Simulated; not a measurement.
**Redistribution: C2HClF2 + C4H9FO → C2HF3 + C4H9ClO**

Species: C2HClF2 `FC(F)=CCl`, singlet; C4H9FO `CCOCCF`, singlet; C2HF3 (trifluoroethylene) `FC=C(F)F`, singlet; C4H9ClO `CCOCCCl`, singlet. The partners trade Cl for F; both sit on C, so the bond types are kept.

Shapes, held fixed at every level: PBE0-D4/def2-TZVP. Flexible molecules stand in one conformer, not always the lowest. Programs: an electronic-structure code. The zero-point and thermal change to 298 K, harmonic and unscaled (PBE0-D4/def2-TZVP), is +0.1 kJ/mol.

```json
{"level": "HF/def2-TZVPP", "kind": "Hartree–Fock", "ΔH(298 K) (kJ/mol)": "+18.7", "less CCSD(T)/CBS estimate": "+5.4"}
{"level": "PBE-D4/def2-TZVPP", "kind": "GGA", "ΔH(298 K) (kJ/mol)": "+12.1", "less CCSD(T)/CBS estimate": "-1.2"}
{"level": "r2SCAN-D4/def2-TZVPP", "kind": "meta-GGA", "ΔH(298 K) (kJ/mol)": "+14.5", "less CCSD(T)/CBS estimate": "+1.2"}
{"level": "PBE0-D4/def2-TZVPP", "kind": "global hybrid", "ΔH(298 K) (kJ/mol)": "+13.6", "less CCSD(T)/CBS estimate": "+0.3"}
{"level": "wB97X-V/def2-TZVPP", "kind": "range-separated hybrid", "ΔH(298 K) (kJ/mol)": "+14.8", "less CCSD(T)/CBS estimate": "+1.5"}
{"level": "B2PLYP/def2-TZVPP", "kind": "double hybrid", "ΔH(298 K) (kJ/mol)": "+15.9", "less CCSD(T)/CBS estimate": "+2.6"}
{"level": "MP2/def2-TZVPP", "kind": "perturbation theory", "ΔH(298 K) (kJ/mol)": "+15.7", "less CCSD(T)/CBS estimate": "+2.4"}
{"level": "CCSD(T)/CBS estimate", "kind": "coupled cluster or CI", "ΔH(298 K) (kJ/mol)": "+13.3", "less CCSD(T)/CBS estimate": "0.0"}
```

The highest level, CCSD(T)/CBS estimate, gives ΔH(298 K) = +13.3 kJ/mol; the levels span +12.1 to +18.7. The column of differences is taken from that level and isn't an error. No measured value is set beside it here. The CBS estimate extrapolates MP2 from def2-TZVPP and def2-QZVPP and adds CCSD(T) − MP2 in the triple-zeta set, cores frozen.

Time and hardware: 28 of the runs behind this (inputs of 6 to 15 atoms) took 1.2 s to 6.7 min of wall time each (median 3.4 s), on 2 to 8 threads of various AMD EPYC, Arm Neoverse and Intel Xeon processors (where recorded), plus one NVIDIA H100 GPU for 7 of the runs. Some hosts and some GPUs were shared, and the program was a development build.
